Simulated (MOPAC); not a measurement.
**One shape, several levels: C4H4F+ (SMILES Cc1[cH+]c1F)**

We compute a comparison of 4 runs (MNDO, PM6, PM6-ORG, PM7) of C4H4F+. 

The calculation is run with MOPAC 23.2.5.

4 further runs of the same task are left out: 4 set aside as unsound or not needed.

### Step 1. The system as given

The species is C4H4F+ (9 atoms), meant as a singlet with charge +1. As SMILES, `Cc1[cH+]c1F`. The coordinates come from a GFN2-xTB relaxation.

Bond lengths: C1–C2 1.426 Å, C2–C3 1.403 Å, C2–C4 1.397 Å, C3–C4 1.367 Å, C4–F5 1.265 Å, C1–H6 1.099 Å, C1–H7 1.091 Å, C1–H8 1.092 Å, C3–H9 1.072 Å. Some angles: C1–C2–C3 150.4°, C1–C2–C4 151.2°, C3–C2–C4 58.5°, C2–C3–C4 60.6°, C2–C4–C3 61.0°, C2–C4–F5 149.9°, C3–C4–F5 149.2°, C2–C1–H6 108.1°, C2–C1–H7 112.0°, C2–C1–H8 111.6°.

### Step 2. Energy and gradient at MNDO (run 1)

Input file mol.mop:

```
DISP BONDS CHARGE=1 1SCF GRADIENTS MNDO AUX(PRECISION=6) T=10M THREADS=1
gradient of C4H4F

C     -0.840770 1    -0.622320 1    -0.835870 1
C      0.058970 1     0.022870 1     0.062520 1
C      0.540840 1     0.235220 1     1.362490 1
C      1.109770 1     0.907920 1     0.316920 1
F      1.972280 1     1.731870 1    -0.104190 1
H     -1.743260 1    -0.001290 1    -0.920930 1
H     -0.426060 1    -0.703660 1    -1.842110 1
H     -1.169070 1    -1.589210 1    -0.449960 1
H      0.497300 1     0.018600 1     2.411130 1
```

Launch:

```bash
$ mopac mol.mop
```

mol.out:

```text
MOPAC v23.2.5
MNDO CALCULATION RESULTS
[...]
           Empirical Formula: C4 H4 F  =     9 atoms
      MOLECULAR POINT GROUP   :   C1
[...]
     SCF FIELD WAS ACHIEVED
[...]
                              SUM =        221.15874 KCAL/MOL = FINAL HEAT OF FORMATION
          TOTAL ENERGY            =      -1036.21950 EV
          ELECTRONIC ENERGY       =      -2911.02865 EV
          CORE-CORE REPULSION     =       1874.80915 EV
          COSMO AREA              =        108.61 SQUARE ANGSTROMS
          COSMO VOLUME            =         90.80 CUBIC ANGSTROMS
          GRADIENT NORM           =        112.69112          =       37.56371 PER ATOM
          IONIZATION POTENTIAL    =         17.907777 EV
          HOMO LUMO ENERGIES (EV) =        -17.908 -7.038
          NO. OF FILLED LEVELS    =         13
          MOLECULAR WEIGHT        =         71.0740         POINT GROUP:  C1
[...]
                             CARTESIAN COORDINATES
   1    C       -0.840770000    -0.622320000    -0.835870000
   2    C        0.058970000     0.022870000     0.062520000
   3    C        0.540840000     0.235220000     1.362490000
   4    C        1.109770000     0.907920000     0.316920000
   5    F        1.972280000     1.731870000    -0.104190000
   6    H       -1.743260000    -0.001290000    -0.920930000
   7    H       -0.426060000    -0.703660000    -1.842110000
   8    H       -1.169070000    -1.589210000    -0.449960000
   9    H        0.497300000     0.018600000     2.411130000
           Empirical Formula: C4 H4 F  =     9 atoms
      MOLECULAR POINT GROUP   :   C1
[...]
              NET ATOMIC CHARGES AND DIPOLE CONTRIBUTIONS
  ATOM NO.   TYPE          CHARGE      No. of ELECS.   s-Pop       p-Pop
    1          C           0.020162        3.9798     1.19027     2.78957
    2          C           0.121986        3.8780     1.24826     2.62976
    3          C           0.118613        3.8814     1.26361     2.61778
    4          C           0.291980        3.7080     1.16330     2.54472
    5          F          -0.007743        7.0077     1.85946     5.14828
    6          H           0.086729        0.9133     0.91327
    7          H           0.080128        0.9199     0.91987
    8          H           0.080629        0.9194     0.91937
    9          H           0.207516        0.7925     0.79248
 DIPOLE           X         Y         Z       TOTAL
 POINT-CHG.    -2.147    -2.082     1.770     3.475
 HYBRID         0.223     0.227     0.105     0.335
 SUM           -1.924    -1.856     1.875     3.265
[...]
 * JOB ENDED NORMALLY *
[...]
```

Run time: 0.04 s. Hardware: 1 thread of Arm Neoverse N1, shared host.

### Step 3. Energy and gradient at PM6 (run 2)

Input file run.mop:

```
1SCF BONDS CHARGE=1 GRADIENTS DISP PM6 AUX(PRECISION=9) THREADS=1
C4H4F charge 1

C -0.840770 1 -0.622320 1 -0.835870 1
C 0.058970 1 0.022870 1 0.062520 1
C 0.540840 1 0.235220 1 1.362490 1
C 1.109770 1 0.907920 1 0.316920 1
F 1.972280 1 1.731870 1 -0.104190 1
H -1.743260 1 -0.001290 1 -0.920930 1
H -0.426060 1 -0.703660 1 -1.842110 1
H -1.169070 1 -1.589210 1 -0.449960 1
H 0.497300 1 0.018600 1 2.411130 1
```

Launch:

```bash
$ mopac run.mop
```

run.out:

```text
MOPAC v23.2.5
PM6 CALCULATION RESULTS
[...]
           Empirical Formula: C4 H4 F  =     9 atoms
      MOLECULAR POINT GROUP   :   C1
[...]
     SCF FIELD WAS ACHIEVED
[...]
                              SUM =        214.20459 KCAL/MOL = FINAL HEAT OF FORMATION
          TOTAL ENERGY            =      -1004.16149 EV
          ELECTRONIC ENERGY       =      -2889.83231 EV
          CORE-CORE REPULSION     =       1885.67082 EV
          COSMO AREA              =        108.61 SQUARE ANGSTROMS
          COSMO VOLUME            =         90.80 CUBIC ANGSTROMS
          GRADIENT NORM           =         58.67220          =       19.55740 PER ATOM
          IONIZATION POTENTIAL    =         18.130859 EV
          HOMO LUMO ENERGIES (EV) =        -18.131 -6.786
          NO. OF FILLED LEVELS    =         13
          MOLECULAR WEIGHT        =         71.0740         POINT GROUP:  C1
[...]
                             CARTESIAN COORDINATES
   1    C       -0.840770000    -0.622320000    -0.835870000
   2    C        0.058970000     0.022870000     0.062520000
   3    C        0.540840000     0.235220000     1.362490000
   4    C        1.109770000     0.907920000     0.316920000
   5    F        1.972280000     1.731870000    -0.104190000
   6    H       -1.743260000    -0.001290000    -0.920930000
   7    H       -0.426060000    -0.703660000    -1.842110000
   8    H       -1.169070000    -1.589210000    -0.449960000
   9    H        0.497300000     0.018600000     2.411130000
           Empirical Formula: C4 H4 F  =     9 atoms
      MOLECULAR POINT GROUP   :   C1
[...]
              NET ATOMIC CHARGES AND DIPOLE CONTRIBUTIONS
  ATOM NO.   TYPE          CHARGE      No. of ELECS.   s-Pop       p-Pop
    1          C          -0.496150        4.4962     1.07753     3.41862
    2          C           0.256007        3.7440     1.13426     2.60973
    3          C          -0.052831        4.0528     1.17240     2.88043
    4          C           0.202410        3.7976     1.13077     2.66682
    5          F           0.088748        6.9113     1.96639     4.94486
    6          H           0.250039        0.7500     0.74996
    7          H           0.239359        0.7606     0.76064
    8          H           0.240143        0.7599     0.75986
    9          H           0.272275        0.7277     0.72772
 DIPOLE           X         Y         Z       TOTAL
 POINT-CHG.    -2.467    -2.057     0.850     3.322
 HYBRID         0.357     0.372     0.043     0.518
 SUM           -2.110    -1.684     0.894     2.844
[...]
 * JOB ENDED NORMALLY *
[...]
```

Wall time 0.04 s (1 thread of Arm Neoverse N1, shared host).

### Step 4. Energy and gradient at PM6-ORG (run 3)

Input file c4h4f.mop:

```
PM6-ORG BONDS CHARGE=1 1SCF DISP GRADIENTS AUX(PRECISION=9) THREADS=1
C4H4F charge 1

C     -0.840770 1    -0.622320 1    -0.835870 1
C      0.058970 1     0.022870 1     0.062520 1
C      0.540840 1     0.235220 1     1.362490 1
C      1.109770 1     0.907920 1     0.316920 1
F      1.972280 1     1.731870 1    -0.104190 1
H     -1.743260 1    -0.001290 1    -0.920930 1
H     -0.426060 1    -0.703660 1    -1.842110 1
H     -1.169070 1    -1.589210 1    -0.449960 1
H      0.497300 1     0.018600 1     2.411130 1
```

Launch:

```bash
$ mopac c4h4f.mop
```

c4h4f.out:

```text
MOPAC v23.2.5
PM6-ORG CALCULATION RESULTS
[...]
           Empirical Formula: C4 H4 F  =     9 atoms
      MOLECULAR POINT GROUP   :   C1
[...]
     SCF FIELD WAS ACHIEVED
[...]
                              SUM =        210.02629 KCAL/MOL = FINAL HEAT OF FORMATION
          TOTAL ENERGY            =       -993.84789 EV
          ELECTRONIC ENERGY       =      -2860.72437 EV
          CORE-CORE REPULSION     =       1866.87648 EV
          COSMO AREA              =        108.61 SQUARE ANGSTROMS
          COSMO VOLUME            =         90.80 CUBIC ANGSTROMS
          GRADIENT NORM           =         44.18841          =       14.72947 PER ATOM
          IONIZATION POTENTIAL    =         18.226915 EV
          HOMO LUMO ENERGIES (EV) =        -18.227 -6.468
          NO. OF FILLED LEVELS    =         13
          MOLECULAR WEIGHT        =         71.0740         POINT GROUP:  C1
[...]
                             CARTESIAN COORDINATES
   1    C       -0.840770000    -0.622320000    -0.835870000
   2    C        0.058970000     0.022870000     0.062520000
   3    C        0.540840000     0.235220000     1.362490000
   4    C        1.109770000     0.907920000     0.316920000
   5    F        1.972280000     1.731870000    -0.104190000
   6    H       -1.743260000    -0.001290000    -0.920930000
   7    H       -0.426060000    -0.703660000    -1.842110000
   8    H       -1.169070000    -1.589210000    -0.449960000
   9    H        0.497300000     0.018600000     2.411130000
           Empirical Formula: C4 H4 F  =     9 atoms
      MOLECULAR POINT GROUP   :   C1
[...]
              NET ATOMIC CHARGES AND DIPOLE CONTRIBUTIONS
  ATOM NO.   TYPE          CHARGE      No. of ELECS.   s-Pop       p-Pop
    1          C          -0.162956        4.1630     0.96763     3.19533
    2          C           0.181584        3.8184     1.09219     2.72622
    3          C           0.068102        3.9319     1.09436     2.83754
    4          C           0.320244        3.6798     1.04911     2.63065
    5          F           0.009525        6.9905     1.97434     5.01613
    6          H           0.141740        0.8583     0.85826
    7          H           0.131505        0.8685     0.86850
    8          H           0.132191        0.8678     0.86781
    9          H           0.178066        0.8219     0.82193
 DIPOLE           X         Y         Z       TOTAL
 POINT-CHG.    -2.133    -1.889     1.076     3.046
 HYBRID         0.422     0.446     0.020     0.615
 SUM           -1.711    -1.442     1.096     2.491
[...]
 * JOB ENDED NORMALLY *
[...]
```

Run time: 0.04 s. Hardware: 1 thread of Arm Neoverse N1, shared host.

### Step 5. Energy and forces at PM7 (run 4)

Input file c4h4f.mop:

```
GRADIENTS CHARGE=1 DISP 1SCF BONDS PM7 AUX(PRECISION=6) T=10M THREADS=1
C4H4F gradient

C -0.840770 1 -0.622320 1 -0.835870 1
C 0.058970 1 0.022870 1 0.062520 1
C 0.540840 1 0.235220 1 1.362490 1
C 1.109770 1 0.907920 1 0.316920 1
F 1.972280 1 1.731870 1 -0.104190 1
H -1.743260 1 -0.001290 1 -0.920930 1
H -0.426060 1 -0.703660 1 -1.842110 1
H -1.169070 1 -1.589210 1 -0.449960 1
H 0.497300 1 0.018600 1 2.411130 1
```

Launch:

```bash
$ mopac c4h4f.mop
```

c4h4f.out:

```text
MOPAC v23.2.5
PM7 CALCULATION RESULTS
[...]
           Empirical Formula: C4 H4 F  =     9 atoms
      MOLECULAR POINT GROUP   :   C1
[...]
     SCF FIELD WAS ACHIEVED
[...]
                              SUM =        220.85893 KCAL/MOL = FINAL HEAT OF FORMATION
          TOTAL ENERGY            =       -999.64560 EV
          ELECTRONIC ENERGY       =      -2866.95331 EV
          CORE-CORE REPULSION     =       1867.30771 EV
          COSMO AREA              =        108.61 SQUARE ANGSTROMS
          COSMO VOLUME            =         90.80 CUBIC ANGSTROMS
          GRADIENT NORM           =         52.06401          =       17.35467 PER ATOM
          IONIZATION POTENTIAL    =         18.135999 EV
          HOMO LUMO ENERGIES (EV) =        -18.136 -6.866
          NO. OF FILLED LEVELS    =         13
          MOLECULAR WEIGHT        =         71.0740         POINT GROUP:  C1
[...]
                             CARTESIAN COORDINATES
   1    C       -0.840770000    -0.622320000    -0.835870000
   2    C        0.058970000     0.022870000     0.062520000
   3    C        0.540840000     0.235220000     1.362490000
   4    C        1.109770000     0.907920000     0.316920000
   5    F        1.972280000     1.731870000    -0.104190000
   6    H       -1.743260000    -0.001290000    -0.920930000
   7    H       -0.426060000    -0.703660000    -1.842110000
   8    H       -1.169070000    -1.589210000    -0.449960000
   9    H        0.497300000     0.018600000     2.411130000
           Empirical Formula: C4 H4 F  =     9 atoms
      MOLECULAR POINT GROUP   :   C1
[...]
              NET ATOMIC CHARGES AND DIPOLE CONTRIBUTIONS
  ATOM NO.   TYPE          CHARGE      No. of ELECS.   s-Pop       p-Pop
    1          C          -0.441224        4.4412     1.04349     3.39774
    2          C           0.209049        3.7910     1.12299     2.66796
    3          C          -0.011401        4.0114     1.15210     2.85930
    4          C           0.222737        3.7773     1.11150     2.66577
    5          F           0.060718        6.9393     1.96392     4.97537
    6          H           0.239916        0.7601     0.76008
    7          H           0.226867        0.7731     0.77313
    8          H           0.227197        0.7728     0.77280
    9          H           0.266140        0.7339     0.73386
 DIPOLE           X         Y         Z       TOTAL
 POINT-CHG.    -2.583    -2.183     1.044     3.540
 HYBRID         0.414     0.432    -0.005     0.598
 SUM           -2.169    -1.751     1.039     2.975
[...]
 * JOB ENDED NORMALLY *
[...]
```

Wall time 0.04 s (1 thread of Arm Neoverse N1, shared host).

### Step 6. Overview of the runs

```tsv
run	level	heat of formation (kcal/mol)	HOMO energy (eV)	LUMO energy (eV)	HOMO–LUMO gap (eV)	wall time
1	MNDO	221.16	-17.91	-7.04	10.87	0.04 s
2	PM6	214.20	-18.13	-6.79	11.35	0.04 s
3	PM6-ORG	210.03	-18.23	-6.47	11.76	0.04 s
4	PM7	220.86	-18.14	-6.87	11.27	0.04 s
```

### Step 7. Summary of results

| quantity | value |
| --- | --- |
| run 4: total energy | -36.73630 Eh |
| run 4: HOMO energy | -18.14 eV |
| run 4: LUMO energy | -6.87 eV |
| run 4: HOMO–LUMO gap | 11.27 eV |
| run 4: dispersion energy | -1.44 kJ/mol |
| run 4: heat of formation at this unrelaxed shape | 220.9 kcal/mol |
| run 4: largest force on an atom | 1.226 eV/Å |

In words: The HOMO–LUMO gap runs from 10.87 eV (MNDO) to 11.76 eV (PM6-ORG). Force-field and semi-empirical energies have zeros of their own, so their totals don't compare. All runs together took 0.16 s, the longest 0.04 s.
